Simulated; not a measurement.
Program: an electronic-structure code.

The input (input.yaml):

```yaml
crystal:
  periodic: [false, false, false]
  atoms:
    - { symbol: C, position_ang: [-0.364662, 0.872913, -0.433557] }
    - { symbol: C, position_ang: [0.32745, -0.26811, 0.20246] }
    - { symbol: C, position_ang: [0.30388, -1.625941, 0.120171] }
    - { symbol: O, position_ang: [1.41527, -0.204388, 0.957048] }
    - { symbol: H, position_ang: [-1.213474, 0.539753, -1.036435] }
    - { symbol: H, position_ang: [-0.717309, 1.562724, 0.342933] }
    - { symbol: H, position_ang: [0.335171, 1.428598, -1.070085] }
    - { symbol: H, position_ang: [0.005773, -2.362749, 0.861663] }
basis:
  gaussian: { orbitals: "6-31G" }
hamiltonian:
  xc: r2scan
  dispersion: d4
md:
  timestep: 0.5
  n_steps: 25
  ensemble: nve
  temperature: 300.0
  initial_velocities: maxwell_boltzmann
  seed: 95
  friction: 0.01
  temperature_schedule: [{ n_steps: 10, end_temperature: 100.0 }]
scf:
  lower_state_search: "off"
```

Command:

```bash
$ dft run input.yaml --threads 1 --pin off --max-ram 2048MiB --backend cpu --events-out ev --progress --plain --runs-dir out
```

Task: What does the program answer?

Result: The program refused the input.

```
Error: invalid value for `md.friction`: only applies to ensemble: nvt_langevin or npt_langevin — drop it or switch ensemble
```

Time and hardware: the r2SCAN-D4/6-31G dynamics run behind this (8 atoms in its input) lasted 0.02 s of wall time on one thread of Arm Neoverse V2. The host was shared, and the program was a development build.
